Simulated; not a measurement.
Breaking the Li1–Cl2 bond in LiCl (multiplicity 1 held). Energies count from the point at 2.017 Å.


R- and RO- levels are restricted; in cc, def2 and unpolarised 6-31G sets they are followed outwards from rest. Unrestricted levels (U-) break spin symmetry where that is lower. Curves can end on different states.

Correlated levels freeze the cores.

Programs: an electronic-structure code with Gaussian orbitals.

Energies in kcal/mol.

| R (Å) | R-HF/aug-cc-pV(D+d)Z | U-HF/aug-cc-pV(D+d)Z | R-MP2/aug-cc-pV(D+d)Z | R-SCS-MP2/aug-cc-pV(D+d)Z | R-CCSD(T)/aug-cc-pV(D+d)Z | R-CCSDT(Q)/aug-cc-pV(D+d)Z |
|---|---|---|---|---|---|---|
| 1.613 | 38.0 | 38.0 | 39.3 | 39.3 | 39.4 | 39.4 |
| 1.815 | 8.4 | 8.4 | 9.1 | 9.1 | 9.1 | 9.1 |
| 2.017 | 0.0 | 0.0 | 0.0 | 0.0 | 0.0 | 0.0 |
| 2.219 | 1.6 | 1.6 | 0.9 | 0.9 | 0.8 | 0.8 |
| 2.420 | 7.6 | 7.6 | 6.4 | 6.5 | 6.3 | 6.3 |
| 2.723 | 19.6 | 19.6 | 17.8 | 17.9 | 17.7 | 17.6 |
| 3.025 | 31.7 | 31.7 | 29.7 | 29.7 | 29.5 | 29.5 |
| 3.529 | 49.3 | 49.3 | 47.1 | 47.2 | 47.1 | 47.0 |
| 4.034 | 63.1 | 63.1 | 61.1 | 61.2 | 61.1 | 61.0 |
| 4.639 | 75.5 | 75.5 | 73.8 | 74.0 | 73.9 | 73.8 |
| 5.445 | 87.3 | 82.7 | 85.9 | 86.1 | 86.1 | 86.0 |
| 6.454 | 97.4 | 82.9 | 96.3 | 96.5 | 96.5 | 96.4 |
| 8.067 | 108.0 | 83.0 | 107.0 | 107.2 | 107.3 | 107.3 |

Doubts at one or more of the structures used: a restricted determinant that unrestricted orbitals would lower (R-HF/aug-cc-pV(D+d)Z, R-MP2/aug-cc-pV(D+d)Z, R-SCS-MP2/aug-cc-pV(D+d)Z, R-CCSD(T)/aug-cc-pV(D+d)Z, R-CCSDT(Q)/aug-cc-pV(D+d)Z); a spin-contaminated determinant (U-HF/aug-cc-pV(D+d)Z); T1 above 0.05 (R-CCSD(T)/aug-cc-pV(D+d)Z).
